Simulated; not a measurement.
fcc Ca, treated with LDA (plane waves, PAW).

Run with plane-wave cutoff 520 eV, 18×18×18 k mesh, Fermi–Dirac smearing 0.1 eV, perturbation theory, force constants from a 6×6×6 q mesh, scalar-relativistic PAW data made under PBE.

Quasi-harmonic isothermal bulk modulus against temperature at zero pressure (zero-point motion included); the last value is withheld.

```
T (K)  isothermal bulk modulus (GPa)
-----  -----------------------------
300                             17.6
400                             17.2
500                             16.8
600                             16.4
700                             16.0
800                                ?
```

Q: Fit a straight line to the rows shown and predict the value at 800 K.

A: Means: 500 K and 16.80 GPa. Σ(T − T̄)(y − ȳ) = -400.0 and Σ(T − T̄)² = 100000, so the slope is -0.004 GPa/K. At 800 K: 16.80 + (-0.004) × 300 = 15.6 GPa. The run gives 15.5 GPa.

Anharmonicity beyond the change of volume is left out. The run keeps calcium fcc at every temperature, whereas the real metal is already bcc at 800 K.
